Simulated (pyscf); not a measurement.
Cl–TaH(Cl)(Cl)–Cl (SMILES [Cl][TaH]([Cl])([Cl])[Cl]) + HF (SMILES F) → F–Ta(Cl)(Cl)(Cl)–Cl (SMILES [F][Ta]([Cl])([Cl])([Cl])[Cl]) + H₂ (SMILES [H][H]), a four-centre exchange (singlet surface; H–Ta, F–H broken, F–Ta, H–H formed). PySCF, gas phase, ωB97X-D3(BJ)/def2-SVP geometries. Energies in kJ/mol from the separated reactants.

Small-basis levels: PySCF, no dispersion term, spherical d functions. AM1 to PM7: differences of heats of formation from MOPAC, which are fitted to 298 K values and so differ in kind from electronic energies by zero-point and thermal terms. GFN2-xTB: tblite. Cost: rough CPU time at the saddle relative to B3LYP/6-31G*+LANL2DZ, from one job on a shared machine.

```
level                    barrier  reaction energy        cost
-----------------------  -------  ---------------  ----------
HF/6-31G*+LANL2DZ           88.2           -145.0         0.2
MP2/6-31G*+LANL2DZ         -17.7           -229.1         0.2
SVWN5/6-31G*+LANL2DZ       -90.7           -197.0           1
BP86/6-31G*+LANL2DZ        -31.8           -191.7           2
PBE/6-31G*+LANL2DZ         -42.2           -195.4           2
B3LYP/LANL2DZ               21.5           -146.7         0.6
B3LYP/6-31G*+LANL2DZ        -8.1           -187.3           1
B3LYP/6-311+G**+LANL2DZ     37.8           -100.1           2
PBE/def2-SVP               -48.9           -171.5           2
B3LYP/def2-SVP             -18.0           -164.3           1
GFN2-xTB                    20.9           -146.5           –
PM6                        -81.6           -318.8           –
ωB97M-D3(BJ)/def2-TZVP      11.3           -134.1           –
```

Against the last row the barrier runs from -102.0 (SVWN5/6-31G*+LANL2DZ) to +76.9 kJ/mol (HF/6-31G*+LANL2DZ). At MP2/6-31G*+LANL2DZ, SVWN5/6-31G*+LANL2DZ, BP86/6-31G*+LANL2DZ, PBE/6-31G*+LANL2DZ, B3LYP/6-31G*+LANL2DZ, PBE/def2-SVP, B3LYP/def2-SVP, PM6 this geometry lies under one side, so the entry may be no barrier of that level: it is a single point on another level's saddle. ωB97M-D3(BJ)/def2-TZVP has limits of its own. On the reactant side the descent ends in an adduct with a F–Ta contact, 24.8 kJ/mol under the separated species and 28.5 kJ/mol under the saddle at ωB97X-D3(BJ)/def2-TZVP. What is counted as formed (F–Ta) is already present as a longer contact in the reactant adduct; forming that adduct is a step of its own. At the saddle there is also a short H–Ta contact that neither side keeps. One saddle was located; it need not be the lowest between these sides. In the def2 sets elements past Kr carry core potentials, without spin-orbit coupling.
